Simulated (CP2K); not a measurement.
# BNH2Cl (SMILES N[B]Cl) at PM6

What is the energy change on altering one bond length of BNH2Cl at PM6? 

The results are computed with CP2K 2026.2.

2 further runs of the same task are left out: 2 set aside as unsound or not needed.

### Step 1. The structure to begin with

The species is BNH2Cl (5 atoms), meant as a doublet with charge 0. SMILES: `N[B]Cl`. The coordinates come from a PBE0-D4/def2-TZVP relaxation. This is one conformer, not always the lowest.

Bond lengths: N1–B2 1.376 Å, B2–Cl3 1.746 Å, N1–H4 1.005 Å, N1–H5 1.010 Å. Angles: N1–B2–Cl3 124.3°, B2–N1–H4 122.3°, B2–N1–H5 123.4°, H4–N1–H5 114.3°.

### Step 2. Energy and forces at PM6

run.inp

```
&GLOBAL
   PROJECT_NAME run
   RUN_TYPE ENERGY_FORCE
   PRINT_LEVEL MEDIUM
&END GLOBAL

&FORCE_EVAL
   METHOD QS
   &DFT
      MULTIPLICITY 2
      LSD T
      &QS
         METHOD PM6
         EPS_DEFAULT 1.0E-10
         &SE
            &COULOMB
               CUTOFF [angstrom] 50
               RC_RANGE [angstrom] 0
            &END COULOMB
            &EXCHANGE
               CUTOFF [angstrom] 50
               RC_RANGE [angstrom] 0
            &END EXCHANGE
         &END SE
      &END QS
      ! cluster boundary conditions
      &POISSON
         PERIODIC NONE
         POISSON_SOLVER ANALYTIC
      &END POISSON
      ! SCF settings
      &SCF
         SCF_GUESS ATOMIC
         EPS_SCF 1.0E-06
         MAX_SCF 100
         ADDED_MOS 8
         &DIAGONALIZATION
            ALGORITHM STANDARD
         &END DIAGONALIZATION
         &MIXING
            METHOD DIRECT_P_MIXING
            ALPHA 0.4
         &END MIXING
      &END SCF
      &PRINT
         &MOMENTS
            PERIODIC F
            REFERENCE COM
            MAX_MOMENT 1
         &END MOMENTS
         &MO ON
            ENERGIES T
            OCCUPATION_NUMBERS T
            NDIGITS 6
            &EACH
               QS_SCF 0
            &END EACH
            ADD_LAST NUMERIC
         &END MO
         &HIRSHFELD OFF
         &END HIRSHFELD
      &END PRINT
   &END DFT
   &SUBSYS
      ! vacuum box
      &CELL
         ABC 18.5 18.5 17.8
         PERIODIC NONE
      &END CELL
      &COORD
         N     -0.334000     0.412100    -0.256700
         B     -0.098400    -0.544600     0.704400
         Cl     1.343200    -1.526200     0.784600
         H     -1.176700     0.959900    -0.273100
         H      0.315800     0.625100    -1.000600
      &END COORD
      &TOPOLOGY
         &CENTER_COORDINATES
         &END CENTER_COORDINATES
      &END TOPOLOGY
   &END SUBSYS
   &PRINT
      &FORCES ON
      &END FORCES
   &END PRINT
&END FORCE_EVAL
```

Launch:

```
$ OMP_NUM_THREADS=1 cp2k.psmp -i run.inp > run.out 2>&1
```

Log:

```text
CP2K| version string:                                       CP2K version 2026.2
[...]
 GLOBAL| Method name                                                        CP2K
[...]
 GLOBAL| Run type                                                   ENERGY_FORCE
[...]
                             - Atoms:                                          5
[...]
                             - Spherical basis functions:                     19
[...]
 Number of electrons:                                                          9
[...]
     1 P_Mix/Diag. 0.40E+00    0.0     0.57230867       -15.7592010177 -1.58E+01
[...]
    18 DIIS/Diag.  0.24E-06    0.0     0.00000096       -19.0053238354 -8.57E-12
  *** SCF run converged in    18 steps ***
  Core-core repulsion energy [eV]:                            625.48478163043433
  Core Hamiltonian energy [eV]:                              -822.32999642110440
  Two-electron integral energy [eV]:                         -640.63189482666291
  Electronic energy [eV]:                                   -1142.64594383443591
  Total energy [eV]:                                         -517.16116220400147
  Atomic reference energy [eV]:                               516.45191041231465
  Heat of formation [kcal/mol]:                               -16.35573616291658
[...]
 SE_DIPOLE| Moment [Debye]          1.33862508      -2.41074591       1.85961782
 SE_DIPOLE| Derivative [a.u.]       0.00000000       0.00000000       0.00000000
 ENERGY| Total FORCE_EVAL ( QS ) energy [hartree]            -19.005323835429770
 FORCES| Atomic forces [hartree/bohr]
 FORCES|   Atom     x               y               z               |f|
 FORCES|      1 -6.33396552E-03  7.13172579E-03 -3.71272063E-03   1.02354739E-02
 FORCES|      2  8.50858905E-03 -3.18961813E-03 -2.63327086E-03   9.46064834E-03
 FORCES|      3 -1.92631673E-03 -2.57607545E-03  4.52621323E-03   5.55278913E-03
 FORCES|      4  2.35525880E-03 -1.53361449E-03  5.59392596E-05   2.81111128E-03
 FORCES|      5 -2.60356560E-03  1.67582289E-04  1.76383900E-03   3.14924844E-03
 FORCES| Sum     1.66533454E-16 -1.66533454E-16 -6.93889390E-17
 FORCES| Total atomic force                                       2.45523130E-16
[...]
```

Run time: 0.99 s. Hardware: 1 thread of Intel Xeon 6975P-C (Granite Rapids), shared host; peak memory 0.19 GiB.

### Step 3. The distorted shape

calc.inp

```
&GLOBAL
  PROJECT calc
  RUN_TYPE ENERGY_FORCE
  PRINT_LEVEL MEDIUM
&END
&FORCE_EVAL
  METHOD QUICKSTEP
  &DFT
    MULTIPLICITY 2
    UNRESTRICTED_KOHN_SHAM T
    &QS
      METHOD PM6
      EPS_DEFAULT 1.0E-10
      &SE
        &COULOMB
          CUTOFF [angstrom] 50
          RC_RANGE [angstrom] 0
        &END
        &EXCHANGE
          CUTOFF [angstrom] 50
          RC_RANGE [angstrom] 0
        &END
      &END
    &END
    &POISSON
      PERIODIC NONE
      POISSON_SOLVER ANALYTIC
    &END
    &SCF
      SCF_GUESS ATOMIC
      EPS_SCF 1.0E-06
      MAX_SCF 100
      ADDED_MOS 8
      &DIAGONALIZATION
        ALGORITHM STANDARD
      &END
      &MIXING
        METHOD DIRECT_P_MIXING
        ALPHA 0.4
      &END
    &END
    &PRINT
      &MOMENTS
        PERIODIC F
        REFERENCE COM
        MAX_MOMENT 1
      &END
      &MO ON
        ENERGIES T
        OCCUPATION_NUMBERS T
        NDIGITS 6
        &EACH
          QS_SCF 0
        &END
        ADD_LAST NUMERIC
      &END
      &HIRSHFELD OFF
      &END
    &END
  &END
  &SUBSYS
    &CELL
      ABC 18.5 18.4 17.7
      PERIODIC NONE
    &END
    &COORD
      N     -0.310446     0.316454    -0.160614
      B     -0.098400    -0.544600     0.704400
      Cl     1.343200    -1.526200     0.784600
      H     -1.153146     0.864254    -0.177014
      H      0.339354     0.529454    -0.904514
    &END
    &TOPOLOGY
      &CENTER_COORDINATES
      &END
    &END
  &END
  &PRINT
    &FORCES ON
    &END
  &END
&END
```

Launch:

```
$ OMP_NUM_THREADS=1 cp2k.psmp -i calc.inp > calc.out 2>&1
```

Log:

```text
CP2K| version string:                                       CP2K version 2026.2
[...]
 GLOBAL| Method name                                                        CP2K
[...]
 GLOBAL| Run type                                                   ENERGY_FORCE
[...]
                             - Atoms:                                          5
[...]
                             - Spherical basis functions:                     19
[...]
 Number of electrons:                                                          9
[...]
     1 P_Mix/Diag. 0.40E+00    0.0     0.55788189       -15.6379929721 -1.56E+01
[...]
    19 DIIS/Diag.  0.13E-06    0.0     0.00000035       -18.9834138562 -2.93E-12
  *** SCF run converged in    19 steps ***
  Core-core repulsion energy [eV]:                            643.66117475000317
  Core Hamiltonian energy [eV]:                              -821.53769050776918
  Two-electron integral energy [eV]:                         -677.37689118330059
  Electronic energy [eV]:                                   -1160.22613609941936
  Total energy [eV]:                                         -516.56496134941631
  Atomic reference energy [eV]:                               516.45191041231465
  Heat of formation [kcal/mol]:                                -2.60701674902771
[...]
 SE_DIPOLE| Moment [Debye]          1.46460120      -2.86865142       2.30960036
 SE_DIPOLE| Derivative [a.u.]       0.00000000       0.00000000       0.00000000
 ENERGY| Total FORCE_EVAL ( QS ) energy [hartree]            -18.983413856218412
 FORCES| Atomic forces [hartree/bohr]
 FORCES|   Atom     x               y               z               |f|
 FORCES|      1 -3.85581455E-02  1.16659283E-01 -1.09781733E-01   1.64766950E-01
 FORCES|      2  3.61822052E-02 -1.15521239E-01  1.10206353E-01   1.63706289E-01
 FORCES|      3  5.20433012E-03 -1.08760618E-02  9.02500265E-03   1.50606921E-02
 FORCES|      4 -1.16843200E-03  3.74210897E-03 -3.56367184E-03   5.29795903E-03
 FORCES|      5 -1.65995785E-03  5.99590886E-03 -5.88595022E-03   8.56450776E-03
 FORCES| Sum     3.60822483E-16  3.33066907E-16  9.02056208E-17
 FORCES| Total atomic force                                       4.99262940E-16
[...]
```

It took 1.1 s on 1 thread of Intel Xeon 6975P-C (Granite Rapids), shared host; peak memory 0.19 GiB.

### Step 4. Results

At PM6:

| quantity | value |
| --- | --- |
| first shape: total energy | -19.00532 Eh |
| first shape: dipole moment | 3.33 D |
| first shape: HOMO energy (highest over α and β) | -8.35 eV |
| first shape: LUMO energy (lowest over α and β) | -0.55 eV |
| first shape: heat of formation at this unrelaxed shape | -16.4 kcal/mol |
| first shape: largest force on an atom | 0.526 eV/Å |
| distorted shape: total energy | -18.98341 Eh |
| distorted shape: dipole moment | 3.96 D |
| distorted shape: HOMO energy (highest over α and β) | -8.18 eV |
| distorted shape: LUMO energy (lowest over α and β) | -0.36 eV |
| distorted shape: heat of formation at this unrelaxed shape | -2.6 kcal/mol |
| distorted shape: largest force on an atom | 8.473 eV/Å |
| energy change with the N1–B2 bond shortened from 1.376 to 1.239 Å | 0.596 eV |

With the N1–B2 bond shortened from 1.376 to 1.239 Å the energy rises by 0.60 eV (57.5 kJ/mol). The first shape isn't relaxed at this level, so the change isn't measured from a minimum. The largest force (first shape) is 0.53 eV/Å: the shape isn't a stationary point for this species at this level.
